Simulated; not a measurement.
Reactions of C2H3FO2, SMILES `O=COCF`.

Isolated molecules relaxed with PBE0-D4/def2-TZVP; ΔE leaves out vibrations. CCSD(T)/CBS adds triple-zeta CCSD(T) − MP2 to the extrapolated MP2 energy (def2 sets, frozen cores). Small cases extrapolate CCSD(T) itself. Functionals use def2-TZVPP. One conformer a species, not always the lowest.

| reaction | r2SCAN-D4 (kJ/mol) | CCSD(T)/CBS(def2) (kJ/mol) |
| --- | --- | --- |
| `O=COCF` → `O/C=C(\O)F` | 81 | 79 |
| `O=COCF` → `FC1OCO1` | 99 | 95 |
| `O=COCF` + CH₃OH → `COCOC=O` + H–F | -15 | -21 |
| `O=COCF` + `CCN` → `NCCC=O` + `OCF` | 48 | 35 |
| `O=COCF` + `NCS` → `NCSCF` + `O=CO` | -23 | -22 |
| `O=COCF` → `[CH]F` + `O=CO` | 368 | 347 |
| `O=COCF` → `O=CC(O)F` | 40 | 32 |
| `O=COCF` + `OC=S` → `O=COC=S` + `OCF` | 20 | 14 |
| `O=COCF` + `C=C(O)O` → `C=C(O)OCF` + `O=CO` | 1 | 1 |
| `O=COCF` → `OC(O)=CF` | 78 | 76 |

Largest T1 diagnostic: 0.018, for `O=COC=S`.

Extrapolated directly: `O=COCF` → `[CH]F` + `O=CO`.

Wall-clock times of runs on species here: PBE0-D4/def2-TZVP vibrational analysis (16 runs), 1.2 s to 3.2 min each. They ran on 2 to 4 threads of various AMD EPYC, Arm Neoverse and Intel Xeon processors (where recorded). Some shared hosts; development build.
